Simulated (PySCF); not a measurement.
Compound: C3H5FO.
SMILES with atom numbers: `[F:1][CH:2]1[CH2:3][O:4][CH2:5]1` (hydrogens: H6 on C2; H7, H8 on C3; H9, H10 on C5)

Computed with PySCF, PBE0-D3(BJ)/def2-SVP geometry optimisation, gas phase.

Question: What internal coordinates does the optimisation give?

Answer: 
```
         bond  length (Å)
        F1–C2       1.363
 C2–C3, C2–C5       1.527
 C3–O4, O4–C5       1.425
        C2–H6       1.102
 C3–H7, C5–H9       1.106
C3–H8, C5–H10       1.103
```

Bonds in one row agree within 0.01 Å and their mean is given. A selection of angles:
```
   angle  degrees
F1–C2–C3    115.9
F1–C2–H6    108.5
C3–C2–C5     84.3
C3–C2–H6    115.4
C2–C3–O4     91.3
C2–C3–H7    111.8
C2–C3–H8    117.6
O4–C3–H7    113.1
O4–C3–H8    112.7
H7–C3–H8    109.4
C3–O4–C5     91.9
```

Dihedral angles: F1–C2–C3–O4 -124° (anticlinal); C2–C3–O4–C5 8° (synperiplanar); C3–O4–C5–C2 -8° (synperiplanar); F1–C2–C5–O4 124° (anticlinal).

O4 (cyclic ether oxygen) is bent (angle 91.9°). The 4-membered ring C2–C3–O4–C5 has internal angles of 84.3° to 91.9°; it is slightly puckered (a soft mode that the optimisation may not have finished), 0.05 Å rms from its mean plane, widest ring torsion 8°.

Point group: Cs (every atom within 0.08 Å of its image). Stationary, but not proved a minimum. One conformer, not necessarily the lowest.

The PBE0-D3(BJ)/def2-SVP geometry optimisation behind this (10 atoms in its input) needed 29 s (wall time) on one thread of Arm Neoverse V1, with a peak memory of 0.4 GiB. The host was shared with other jobs, which can slow a run.
